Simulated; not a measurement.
# triplet AlH3: levels of theory compared

We compute a comparison of 6 runs (U-revPBE/3-21G, UBHLYP/3-21G, UBLYP/6-31G*, UHSE06/6-31G*, UMP2/3-21G, UCCSD(T)/6-31G*) of triplet AlH3. 

The results are computed with an electronic-structure code.

61 further runs of the same task are left out: 2 that didn't finish, 59 set aside as unsound or not needed.

### 1 The structure to begin with

AlH3: 4 atoms, total charge 0, spin state triplet. SMILES of the parent species: `[H][Al]([H])[H]`. Geometry: a GFN2-xTB relaxation, a rough one for these elements and not checked as a minimum. That shape belongs to the parent species and isn't relaxed for this state.

Bond lengths: Al1–H2 1.553 Å, Al1–H3 1.553 Å, Al1–H4 1.553 Å. Angles: H2–Al1–H3 120.0°, H2–Al1–H4 120.0°, H3–Al1–H4 120.0°.

### 2 A single-point energy at U-revPBE/3-21G (run 1)

The input, in.yaml:

```yaml
crystal:
  periodic: [false, false, false]
  atoms:
    - {symbol: Al, position_ang: [-0.000010, -0.000020, 0.000020]}
    - {symbol: H, position_ang: [1.552650, -0.030520, 0.014610]}
    - {symbol: H, position_ang: [-0.749810, 1.359840, -0.019120]}
    - {symbol: H, position_ang: [-0.802830, -1.329300, 0.004480]}
basis:
  gaussian: {orbitals: 3-21G.json}
magnetization: {spin_polarized: true, initial_magnetization: 2}
hamiltonian: {xc: {name: revPBE}}
accuracy: high
```

The basis set 3-21G is read from a file made from the Basis Set Exchange's data (not shown).

Started as:

```sh
dft run in.yaml --threads 1 --pin off --max-ram 2610MiB --events-out events.jsonl --progress --plain --runs-dir runs
```

The log of the run:

```text
Warning: RAYON_NUM_THREADS=1 ignored (pool sized by the plan → 1); use --threads N
Functional definition: revPBE
  name "revPBE"
  parameter kappa = 1.245
  parameter beta = 0.06672455060314922
  exchange = pbe_x(kappa = kappa, mu = beta*pi^2/3)
  correlation = pbe_c(beta = beta)
374 factors; integrals over basis functions are off by at most 2.8e-9 eV
mean field evaluation 1: about -6601.1799 eV, gradient 6.3e0 eV
mean field evaluation 2: about -6599.7166 eV, gradient 1.3e1 eV
mean field evaluation 4: about -6600.9145 eV, gradient 7.2e0 eV
mean field evaluation 8: about -6601.6257 eV, gradient 2.3e-4 eV
mean field evaluation 16: about -6600.8383 eV, gradient 7.8e0 eV
mean field evaluation 32: about -6601.6081 eV, gradient 5.4e-1 eV
mean field -6601.62576312 eV, -242.6052720519 hartree, gradient 9.7e-8 eV, S^2 2.001884; 6 other end points of the search recorded, 0 dependent functions left out
reference -6601.62576749 eV, -242.6052722126 hartree; 9, 7 occupied and 10, 12 virtual orbitals, 374 factors
Total energy: -6601.62576749 eV, -242.6052722126 hartree
```

Wall time 2.8 s (1 thread of Arm Neoverse V2, shared host); peak memory 0.11 GiB.

### 3 A single-point energy at UBHLYP/3-21G (run 2)

The input, in.yaml:

```yaml
crystal:
  periodic: [false, false, false]
  atoms:
    - symbol: Al
      position_ang: [-0.000010, -0.000020, 0.000020]
    - symbol: H
      position_ang: [1.552650, -0.030520, 0.014610]
    - symbol: H
      position_ang: [-0.749810, 1.359840, -0.019120]
    - symbol: H
      position_ang: [-0.802830, -1.329300, 0.004480]
basis:
  gaussian:
    orbitals: 3-21G.json
magnetization:
  spin_polarized: true
  initial_magnetization: 2
hamiltonian:
  xc: {name: BHLYP}
accuracy: high
```

The basis set 3-21G is read from a file made from the Basis Set Exchange's data (not shown).

Started as:

```sh
dft run in.yaml --threads 1 --pin off --max-ram 2610MiB --events-out events.jsonl --progress --plain --runs-dir runs
```

The log of the run:

```text
Warning: RAYON_NUM_THREADS=1 ignored (pool sized by the plan → 1); use --threads N
Functional definition: BHLYP
  name "BHLYP"
  parameter a = 0.5
  exchange = (1 - a)*b88_x + a*exact_x
  correlation = lyp_c
374 factors; integrals over basis functions are off by at most 2.8e-9 eV
mean field evaluation 1: about -6602.3015 eV, gradient 5.1e0 eV
mean field evaluation 2: about -6602.5817 eV, gradient 1.6e0 eV
mean field evaluation 4: about -6602.6300 eV, gradient 2.2e-1 eV
mean field evaluation 8: about -6602.6357 eV, gradient 7.9e-2 eV
mean field evaluation 16: about -6602.6538 eV, gradient 6.8e-3 eV
mean field evaluation 32: about -6602.6536 eV, gradient 2.4e-2 eV
mean field -6602.65379437 eV, -242.6430515036 hartree, gradient 2.0e-8 eV, S^2 2.027316; 2 other end points of the search recorded, 0 dependent functions left out
reference -6602.65381680 eV, -242.6430523278 hartree; 9, 7 occupied and 10, 12 virtual orbitals, 374 factors
Total energy: -6602.65381680 eV, -242.6430523278 hartree
```

Wall time 3.3 s (1 thread of Arm Neoverse V2, shared host); peak memory 0.11 GiB.

Run 3 isn't shown in full; the table further down has it.

### 4 The energy at UHSE06/6-31G(d) (spherical functions) (run 4)

in.yaml, as its differences from that of step 3:

```diff
@@ -1 +1,4 @@
+basis:
+  gaussian:
+    orbitals: 6-31G_st_-spherical.json
 crystal:
@@ -11,5 +14,2 @@
       position_ang: [-0.802830, -1.329300, 0.004480]
-basis:
-  gaussian:
-    orbitals: 3-21G.json
 magnetization:
@@ -18,3 +18,3 @@
 hamiltonian:
-  xc: {name: BHLYP}
+  xc: hse06
 accuracy: high
```

The basis set 6-31G* is read from a file made from the Basis Set Exchange's data (not shown).

Started as:

```sh
dft run in.yaml --threads 1 --pin off --max-ram 2610MiB --events-out events.jsonl --progress --plain --runs-dir runs
```

The log of the run:

```text
Warning: RAYON_NUM_THREADS=1 ignored (pool sized by the plan → 1); use --threads N
Functional definition: HSE06
  name "HSE06"
  parameter a = 0.25
  parameter omega = 0.11/bohr
  exchange = pbe_x - a*pbe_x_sr(omega) + a*exact_x_sr(omega)
  correlation = pbe_c
453 factors; integrals over basis functions are off by at most 3.6e-9 eV
71 factors; integrals over basis functions are off by at most 1.1e-9 eV
mean field evaluation 1: about -6635.4723 eV, gradient 5.7e0 eV
mean field evaluation 2: about -6634.1491 eV, gradient 1.2e1 eV
mean field evaluation 4: about -6635.6453 eV, gradient 3.9e0 eV
mean field evaluation 8: about -6635.8354 eV, gradient 3.4e-2 eV
mean field evaluation 16: about -6635.8354 eV, gradient 1.3e-4 eV
mean field evaluation 32: about -6635.8353 eV, gradient 2.2e-2 eV
mean field evaluation 64: about -6635.8070 eV, gradient 4.3e-3 eV
mean field -6635.83546379 eV, -243.8624553634 hartree, gradient 1.9e-8 eV, S^2 2.004487; 6 other end points of the search recorded, 0 dependent functions left out
reference -6635.83546759 eV, -243.8624555033 hartree; 9, 7 occupied and 15, 17 virtual orbitals, 453 factors
Total energy: -6635.83546759 eV, -243.8624555033 hartree
```

It took 5.1 s on 1 thread of Arm Neoverse V2, shared host; peak memory 0.11 GiB.

Run 5 isn't shown in full; the table further down has it.

### 5 The energy at UCCSD(T)/6-31G(d) (spherical functions) (run 6)

The input, molecule.yaml:

```yaml
crystal:
  periodic: [false, false, false]
  atoms:
    - {symbol: Al, position_ang: [-0.000010, -0.000020, 0.000020]}
    - {symbol: H, position_ang: [1.552650, -0.030520, 0.014610]}
    - {symbol: H, position_ang: [-0.749810, 1.359840, -0.019120]}
    - {symbol: H, position_ang: [-0.802830, -1.329300, 0.004480]}
basis:
  gaussian: {orbitals: 6-31G_st_-spherical.json}
scf: {omitted_lower_state_checks: [cluster_reference, increment]}
accuracy: high
magnetization: {spin_polarized: true, initial_magnetization: 2}
correlation: {method: ccsd_t, frozen_orbitals: {Al: 5, H: 0}}
```

The basis set 6-31G* is read from a file made from the Basis Set Exchange's data (not shown).

Started as:

```sh
dft run molecule.yaml --threads 1 --pin off --max-ram 2610MiB --events-out events.jsonl --progress --plain --runs-dir runs
```

The log of the run:

```text
Warning: RAYON_NUM_THREADS=1 ignored (pool sized by the plan → 1); use --threads N
[... 13 lines left out ...]
5 core orbitals not correlated: weight in the atoms' cores, before any rotation towards them, 1.000 or more for the frozen orbitals, at most 0.000 for the correlated occupied ones
[... 30 lines left out ...]
Total energy: -6625.90796124 eV, -243.4976263739 hartree
Checks for a lower state left out: cluster_reference, increment
```

Wall time 0.36 s (1 thread of Arm Neoverse V2, shared host).

### 6 Overview of the runs

```tsv
run	level	frozen core orbitals	energy (Eh)	⟨S²⟩	wall time
1	U-revPBE/3-21G	–	-242.605272	2.002	2.8 s
2	UBHLYP/3-21G	–	-242.643052	2.027	3.3 s
3	UBLYP/6-31G* (spherical functions)	–	-243.988999	2.003	2.3 s
4	UHSE06/6-31G* (spherical functions)	–	-243.862456	2.004	5.1 s
5	UMP2/3-21G	5	-242.130780	2.005	0.18 s
6	UCCSD(T)/6-31G* (spherical functions)	5	-243.497626	2.005	0.36 s
```

### 7 Results

| quantity | value |
| --- | --- |
| run 6: total energy | -243.49763 Eh |
| run 6: correlation energy (5 core orbitals frozen) | -77.6 mEh |
| run 6: (T) correction | -2.11 mEh |
| run 6: ⟨S²⟩ of the reference determinant | 2.005 |
| run 6: T1 diagnostic | 0.055 |

**Reading.** Totals of different functionals can't be ranked against each other. All runs together took 14 s, the longest 5.1 s.
